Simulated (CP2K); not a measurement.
# CH2BN (BH2(CN)) at MNDO

What is the vertical singlet–triplet gap of CH2BN (BH2(CN)) at MNDO? 

The calculation is run with CP2K 2026.2.

1 further run of the same task is left out (set aside as unsound or not needed).

**1. The molecule**

CH2BN has 5 atoms, charge 0, and is taken as a singlet. As SMILES, `[H]B([H])C#N`. The shape is that of a GFN2-xTB optimisation.

Bond lengths: B1–C4 1.511 Å, C4–N5 1.149 Å, B1–H2 1.166 Å, B1–H3 1.166 Å. Angles: B1–C4–N5 180.0°, H2–B1–C4 118.9°, H3–B1–C4 118.9°, H2–B1–H3 122.2°.

**2. A single-point energy at MNDO**

The input, run.inp:

```
&GLOBAL
  PROJECT run
  RUN_TYPE ENERGY
  PRINT_LEVEL MEDIUM
&END GLOBAL

&FORCE_EVAL
  METHOD QS
  &DFT
    &QS
      METHOD MNDO
      EPS_DEFAULT 1.0E-10
      &SE
        &COULOMB
          CUTOFF [angstrom] 50
          RC_RANGE [angstrom] 0
        &END COULOMB
        &EXCHANGE
          CUTOFF [angstrom] 50
          RC_RANGE [angstrom] 0
        &END EXCHANGE
      &END SE
    &END QS
    &POISSON
      PERIODIC NONE
      POISSON_SOLVER ANALYTIC
    &END POISSON
    &SCF
      SCF_GUESS ATOMIC
      EPS_SCF 1.0E-06
      MAX_SCF 150
      ADDED_MOS 4
      &DIAGONALIZATION
        ALGORITHM STANDARD
      &END DIAGONALIZATION
      &MIXING
        METHOD DIRECT_P_MIXING
        ALPHA 0.4
      &END MIXING
    &END SCF
    # extra output
    &PRINT
      &MOMENTS
        PERIODIC F
        REFERENCE COM
        MAX_MOMENT 1
      &END MOMENTS
      &MO ON
        ENERGIES T
        OCCUPATION_NUMBERS T
        NDIGITS 6
        &EACH
          QS_SCF 0
        &END EACH
        ADD_LAST NUMERIC
      &END MO
      &HIRSHFELD OFF
      &END HIRSHFELD
    &END PRINT
  &END DFT
  &SUBSYS
    # vacuum box
    &CELL
      ABC 18.5 19.3 16.1
      PERIODIC NONE
    &END CELL
    &COORD
      SCALED T
      B    0.50438595   0.53386166   0.49958012
      H    0.56736541   0.53274404   0.50267453
      H    0.47184486   0.58559430   0.49737702
      C    0.46360703   0.46602902   0.49830373
      N    0.43263459   0.41440570   0.49732547
    &END COORD
  &END SUBSYS
&END FORCE_EVAL
```

On the command line:

```bash
$ OMP_NUM_THREADS=1 cp2k.psmp -i run.inp > run.out 2>&1
```

What it wrote:

```text
CP2K| version string:                                       CP2K version 2026.2
 CP2K| Input file name                                                   run.inp

 GLOBAL| Basis set file name                                           BASIS_SET
 GLOBAL| Potential file name                                           POTENTIAL
 GLOBAL| Coordinate file name                                      __STD_INPUT__
 GLOBAL| Method name                                                        CP2K
 GLOBAL| Project name                                                        run
 GLOBAL| Run type                                                         ENERGY
 GLOBAL| FFT library                                                       FFTW3
 GLOBAL| Diagonalization library                                       ScaLAPACK
 GLOBAL| Global print level                                               MEDIUM
 GLOBAL| Total number of message passing processes                             1
 GLOBAL| Number of threads for this process                                    1
 GLOBAL| CPU model name                          Intel(R) Xeon(R) Platinum 8488C

 CELL| Volume [angstrom^3]:                                          5748.505000
 CELL| Vector a [angstrom]:      18.500     0.000     0.000   |a| =    18.500000
 CELL| Vector b [angstrom]:       0.000    19.300     0.000   |b| =    19.300000
 CELL| Vector c [angstrom]:       0.000     0.000    16.100   |c| =    16.100000
 CELL| Angle (b,c), alpha [degree]:                                    90.000000
 CELL| Angle (a,c), beta  [degree]:                                    90.000000
 CELL| Angle (a,b), gamma [degree]:                                    90.000000
 CELL| Numerically orthorhombic:                                             YES
 CELL| Periodicity                                                          NONE

 GENERATE|  Preliminary Number of Bonds generated:                             0
 GENERATE|  Achieved consistency in connectivity generation.

                                   2008 - 2015

 SEMIEMPIRICAL|                             Coulomb Integral cutoff/taper values
 SEMIEMPIRICAL| Cutoff [a.u.]                                             94.486
 SEMIEMPIRICAL| Taper  [a.u.]                                             94.486
 SEMIEMPIRICAL| Range  [a.u.]                                              0.000

 SEMIEMPIRICAL|                            Exchange Integral cutoff/taper values
 SEMIEMPIRICAL| Cutoff [a.u.]                                             94.486
 SEMIEMPIRICAL| Taper  [a.u.]                                             94.486
 SEMIEMPIRICAL| Range  [a.u.]                                              0.000

 ATOMIC KIND INFORMATION

  1. Atomic kind: B                                     Number of atoms:       1

     Orbital Basis Set                                              Boron_STO-6G

       Number of orbital shell sets:                                           2
       Number of orbital shells:                                               2
       Number of primitive Cartesian functions:                               12
       Number of Cartesian basis functions:                                    4
       Number of spherical basis functions:                                    4
       Norm type:                                                              2

     AE Potential information for                                          Boron
       Gaussian exponent of the core charge distribution:               2.974420
       Electronic configuration (s p d ...):                       2   1   0   0

  2. Atomic kind: H                                     Number of atoms:       2

     Orbital Basis Set                                           Hydrogen_STO-6G

       Number of orbital shell sets:                                           1
       Number of orbital shells:                                               1
       Number of primitive Cartesian functions:                                6
       Number of Cartesian basis functions:                                    1
       Number of spherical basis functions:                                    1
       Norm type:                                                              2

     AE Potential information for                                       Hydrogen
       Gaussian exponent of the core charge distribution:              12.500000
       Electronic configuration (s p d ...):                       1   0   0   0

  3. Atomic kind: C                                     Number of atoms:       1

     Orbital Basis Set                                             Carbon_STO-6G

       Number of orbital shell sets:                                           2
       Number of orbital shells:                                               2
       Number of primitive Cartesian functions:                               12
       Number of Cartesian basis functions:                                    4
       Number of spherical basis functions:                                    4
       Norm type:                                                              2

     AE Potential information for                                         Carbon
       Gaussian exponent of the core charge distribution:               3.373250
       Electronic configuration (s p d ...):                       2   2   0   0

  4. Atomic kind: N                                     Number of atoms:       1

     Orbital Basis Set                                           Nitrogen_STO-6G

       Number of orbital shell sets:                                           2
       Number of orbital shells:                                               2
       Number of primitive Cartesian functions:                               12
       Number of Cartesian basis functions:                                    4
       Number of spherical basis functions:                                    4
       Norm type:                                                              2

     AE Potential information for                                       Nitrogen
       Gaussian exponent of the core charge distribution:               3.555556
       Electronic configuration (s p d ...):                       2   3   0   0

 MOLECULE KIND INFORMATION

 All atoms are their own molecule, skipping detailed information

 TOTAL NUMBERS AND MAXIMUM NUMBERS

  Total number of            - Atomic kinds:                                   4
                             - Atoms:                                          5
                             - Shell sets:                                     8
                             - Shells:                                         8
                             - Primitive Cartesian functions:                 48
                             - Cartesian basis functions:                     14
                             - Spherical basis functions:                     14

  Maximum angular momentum of the orbital basis functions:                     1

 MODULE QUICKSTEP: ATOMIC COORDINATES IN ANGSTROM

   Atom Kind Element         X             Y             Z       Z(eff)     Mass
      1    1 B     5      9.331140     10.303530      8.043240   3.0000  10.8110
      2    2 H     1     10.496260     10.281960      8.093060   1.0000   1.0079
      3    2 H     1      8.729130     11.301970      8.007770   1.0000   1.0079
      4    3 C     6      8.576730      8.994360      8.022690   4.0000  12.0107
      5    4 N     7      8.003740      7.998030      8.006940   5.0000  14.0067

 SCF PARAMETERS         Density guess:                                    ATOMIC
                        --------------------------------------------------------
                        max_scf:                                             150
                        max_scf_history:                                       0
                        max_diis:                                              4
                        --------------------------------------------------------
                        eps_scf:                                        1.00E-06
                        eps_scf_history:                                0.00E+00
                        eps_diis:                                       1.00E-01
                        eps_eigval:                                     1.00E-05
                        --------------------------------------------------------
                        level_shift [a.u.]:                             0.000000
                        added MOs                                         4    0
                        --------------------------------------------------------
                        Mixing method:                           DIRECT_P_MIXING
                        --------------------------------------------------------
                        No outer SCF

 PW_GRID| Information for grid number                                          1
 PW_GRID| Cutoff [a.u.]                                                      1.0
 PW_GRID| spherical cutoff:                                                   NO
 PW_GRID|   Bounds   1             -7       7                Points:          15
 PW_GRID|   Bounds   2             -9       8                Points:          18
 PW_GRID|   Bounds   3             -7       7                Points:          15
 PW_GRID| Volume element (a.u.^3)   9.578         Volume (a.u.^3)     38792.8351
 PW_GRID| Grid span                                                    FULLSPACE

 POISSON| Solver                                                        ANALYTIC
 POISSON| Periodicity                                                       NONE

 Extrapolation method: initial_guess

 Number of electrons:                                                         14
 Number of occupied orbitals:                                                  7
 Number of molecular orbitals:                                                11

 Number of orbital functions:                                                 14
 Number of independent orbital functions:                                     14

 SCF WAVEFUNCTION OPTIMIZATION

  Step     Update method      Time    Convergence         Total energy    Change
  ------------------------------------------------------------------------------
     1 P_Mix/Diag. 0.40E+00    0.0     0.92631687       -11.5074634456 -1.15E+01
     2 P_Mix/Diag. 0.40E+00    0.0     0.59485428       -12.9622948664 -1.45E+00
     3 P_Mix/Diag. 0.40E+00    0.0     0.36199092       -14.0233666598 -1.06E+00
     4 P_Mix/Diag. 0.40E+00    0.0     0.21843490       -14.7315498643 -7.08E-01
     5 P_Mix/Diag. 0.40E+00    0.0     0.13156229       -15.1831182148 -4.52E-01
     6 P_Mix/Diag. 0.40E+00    0.0     0.07923085       -15.4639770544 -2.81E-01
     7 DIIS/Diag.  0.32E-02    0.0     0.04910687       -15.6362019291 -1.72E-01
     8 DIIS/Diag.  0.17E-02    0.0     0.00515640       -15.9003168270 -2.64E-01
     9 DIIS/Diag.  0.13E-02    0.0     0.00485374       -15.9003114811  5.35E-06
    10 DIIS/Diag.  0.72E-03    0.0     0.00384489       -15.9003197184 -8.24E-06
    11 DIIS/Diag.  0.59E-03    0.0     0.00175442       -15.9003205349 -8.17E-07
    12 DIIS/Diag.  0.12E-04    0.0     0.00003391       -15.9003232553 -2.72E-06
    13 DIIS/Diag.  0.46E-05    0.0     0.00001112       -15.9003232566 -1.26E-09
    14 DIIS/Diag.  0.22E-05    0.0     0.00000844       -15.9003232567 -8.11E-11
    15 DIIS/Diag.  0.21E-06    0.0     0.00000060       -15.9003232567 -2.06E-11

  *** SCF run converged in    15 steps ***

  Core-core repulsion energy [eV]:                            512.20473057325296
  Core Hamiltonian energy [eV]:                              -666.97917954022034
  Two-electron integral energy [eV]:                         -555.79070122876760
  Electronic energy [eV]:                                    -944.87453015460414

  Total energy [eV]:                                         -432.66979958135119

  Atomic reference energy [eV]:                               433.90916481635452
  Heat of formation [kcal/mol]:                                28.58044354740959

 MO| EIGENVALUES AND OCCUPATION NUMBERS
 MO|
 MO|  Index      Eigenvalue [a.u.]        Eigenvalue [eV]             Occupation
 MO|      1              -1.405189             -38.237134               2.000000
 MO|      2              -0.905644             -24.643831               2.000000
 MO|      3              -0.639303             -17.396332               2.000000
 MO|      4              -0.554623             -15.092046               2.000000
 MO|      5              -0.510747             -13.898133               2.000000
 MO|      6              -0.505258             -13.748759               2.000000
 MO|      7              -0.470445             -12.801465               2.000000
 MO|      8              -0.012154              -0.330735               0.000000
 MO|      9               0.062274               1.694572               0.000000
 MO|     10               0.062971               1.713517               0.000000
 MO|     11               0.099120               2.697198               0.000000
 MO| Sum:                                                              14.000000
 MO| E(Fermi):           -0.470445 a.u.        -12.801465 eV
 MO| Band gap:            0.458291 a.u.         12.470730 eV

 POPULATION ANALYSIS

  # Atom   Element   Kind        Atomic population                    Net charge
       1      B         1                 2.725271                      0.274729
       2      H         2                 1.029997                     -0.029997
       3      H         2                 1.029991                     -0.029991
       4      C         3                 4.152602                     -0.152602
       5      N         4                 5.062139                     -0.062139
 # Total charge                          14.000000                      0.000000

 SE_DIPOLE| Dipole type                                             non-periodic
 SE_DIPOLE| Moment [a.u.]          -0.40760575      -0.70812857      -0.01148771
 SE_DIPOLE| Moment [Debye]         -1.03603037      -1.79988313      -0.02919884
 SE_DIPOLE| Derivative [a.u.]       0.00000000       0.00000000       0.00000000

 ENERGY| Total FORCE_EVAL ( QS ) energy [hartree]            -15.900323256698464

 MEMORY| Estimated peak process memory [MiB]                                 187

 -------------------------------------------------------------------------------
 ----                             MULTIGRID INFO                            ----
 -------------------------------------------------------------------------------
 total grid count     :          1806              cutoff [a.u.]            1.00

 -------------------------------------------------------------------------------
 -                                                                             -
 -                                T I M I N G                                  -
 -                                                                             -
 -------------------------------------------------------------------------------
 SUBROUTINE                       CALLS  ASD         SELF TIME        TOTAL TIME
                                MAXIMUM       AVERAGE  MAXIMUM  AVERAGE  MAXIMUM
 CP2K                                 1  1.0    0.007    0.007    0.061    0.061
 qs_energies                          1  2.0    0.000    0.000    0.044    0.044
 scf_env_do_scf                       1  3.0    0.000    0.000    0.042    0.042
 scf_env_do_scf_inner_loop           15  4.0    0.001    0.001    0.042    0.042
 qs_scf_new_mos                      15  5.0    0.000    0.000    0.032    0.032
 calculate_dm_sparse                 15  6.0    0.000    0.000    0.018    0.018
 cp_dbcsr_plus_fm_fm_t               15  7.0    0.000    0.000    0.018    0.018
 dbcsr_multiply_generic              15  8.0    0.001    0.001    0.013    0.013
 make_m2s                            30  9.0    0.000    0.000    0.007    0.007
 qs_ks_update_qs_env                 15  5.0    0.000    0.000    0.007    0.007
 qs_init_subsys                       1  2.0    0.001    0.001    0.007    0.007
 rebuild_ks_matrix                   15  6.0    0.000    0.000    0.007    0.007
 build_se_fock_matrix                15  7.0    0.000    0.000    0.007    0.007
 dbcsr_complete_redistribute         45  8.3    0.002    0.002    0.005    0.005
 eigensolver_simple                  15  6.0    0.001    0.001    0.005    0.005
 -------------------------------------------------------------------------------

 -------------------------------------------------------------------------------
```

Wall time 1.1 s (1 thread of Intel Xeon Platinum 8488C (Sapphire Rapids), shared host); peak memory 0.19 GiB.

(Part 1 of 2 ends here.)
